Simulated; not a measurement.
Breaking the B2–F1 bond in BF3 (SMILES FB(F)F) (multiplicity 1 held, fragments rigid). Energies count from the point at 1.316 Å.
Geometry at that point (charge 0, multiplicity 1):
```xyz
4

F      1.181    -0.577     0.055
B      0.000     0.000     0.000
F     -1.090    -0.736    -0.051
F     -0.092     1.312    -0.005
```

Signs of static correlation in cc-pVDZ, from runs.

```tsv
R (Å)	T1 of restricted CCSD	⟨S²⟩ of UHF	largest double amplitude of restricted CCSD
1.053	0.011	0.000	0.022
1.184	0.012	0.000	0.023
1.316	0.013	0.000	0.024
1.447	0.014	0.000	0.025
1.579	0.015	0.000	0.031
1.776	0.016	0.000	0.066
1.973	0.019	0.004	0.112
2.302	0.026	0.730	0.199
2.631	0.042	0.915	0.315
3.026	…	0.981	0.513
3.552	…	1.000	0.800
4.210	0.112	1.004	1.007
```

**Question.** Complete the blanks.

**Answer.** 
- 3.026, T1 of restricted CCSD: 0.067
- 3.552, T1 of restricted CCSD: 0.097

Doubts at one or more of the structures used: a restricted determinant that unrestricted orbitals would lower (R-CCSD(T)/cc-pVDZ); other coupled-cluster roots lie near (R-CCSD(T)/cc-pVDZ); T1 above 0.05 (R-CCSD(T)/cc-pVDZ, U-CCSD(T)/cc-pVDZ); a spin-contaminated determinant (U-CCSD(T)/cc-pVDZ).
